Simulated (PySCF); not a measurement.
The first ionisation energy along the noble gases

All values are computed (PySCF 2.14, energy differences of UHF-based or UKS calculations, no spin-orbit coupling). Values in eV. The last column holds reference values (NIST; (s) semi-empirical, (t) theoretical, else measured). Unmarked ones compare directly (S terms, centres of terms, or small fine structure); those marked * lie between the lowest fine-structure levels and include a spin-orbit shift.

```json
{"element": "He (x2c-QZVPPall, spin-free X2C)", "configurations": "1s2 → 1s1", "MP2 (valence)": "24.414", "SCS-MP2 (valence)": "24.607", "PBE": "24.468", "PBE0": "24.450", "r2SCAN": "24.622", "M06": "24.771", "reference": "24.587"}
{"element": "Ne (x2c-QZVPPall, spin-free X2C)", "configurations": "[Ne] → [He] 2s2 2p5", "MP2 (valence)": "21.663", "SCS-MP2 (valence)": "21.523", "PBE": "21.628", "PBE0": "21.422", "r2SCAN": "21.458", "M06": "21.668", "reference": "21.597"}
{"element": "Ar (x2c-QZVPPall, spin-free X2C)", "configurations": "[Ar] → [Ne] 3s2 3p5", "MP2 (valence)": "15.800", "SCS-MP2 (valence)": "15.710", "PBE": "15.681", "PBE0": "15.692", "r2SCAN": "15.742", "M06": "15.762", "reference": "15.819"}
{"element": "Kr (x2c-QZVPPall, spin-free X2C)", "configurations": "[Kr] → [Ar] 3d10 4s2 4p5", "MP2 (valence)": "14.103", "SCS-MP2 (valence)": "14.032", "PBE": "14.018", "PBE0": "14.061", "r2SCAN": "14.136", "M06": "13.832", "reference": "14.222"}
{"element": "Xe (x2c-QZVPPall, spin-free X2C)", "configurations": "[Xe] → [Kr] 4d10 5s2 5p5", "MP2 (valence)": "12.379", "SCS-MP2 (valence)": "12.324", "PBE": "12.330", "PBE0": "12.391", "r2SCAN": "12.416", "M06": "12.097", "reference": "12.565"}
{"element": "Rn (x2c-QZVPPall, spin-free X2C)", "configurations": "[Rn] → [Xe] 4f14 5d10 6s2 6p5", "MP2 (valence)": "11.615", "SCS-MP2 (valence)": "11.570", "PBE": "11.610", "PBE0": "11.666", "r2SCAN": "11.660", "M06": "n/a", "reference": "10.748 *"}
```

Question: Which of these methods has the smallest mean absolute error against the measured values here?

Answer: r2SCAN, with 0.097 eV.

| method | elements | mean error (eV) | mean absolute error (eV) | largest error (eV) |
| --- | --- | --- | --- | --- |
| MP2 (valence) | 5 | -0.086 | 0.113 | -0.187 |
| SCS-MP2 (valence) | 5 | -0.119 | 0.127 | -0.242 |
| PBE | 5 | -0.133 | 0.145 | -0.236 |
| PBE0 | 5 | -0.155 | 0.155 | -0.175 |
| r2SCAN | 5 | -0.083 | 0.097 | -0.149 |
| M06 | 5 | -0.132 | 0.234 | -0.468 |

Errors include the incompleteness of the basis and the frozen core.

"Valence" correlates the outer s and p shells and, in groups 3 to 12 and the f block, the outer d or f shell, open or full, or the next shell where the ion has no valence electron left; the wider scheme adds the next inner shell.
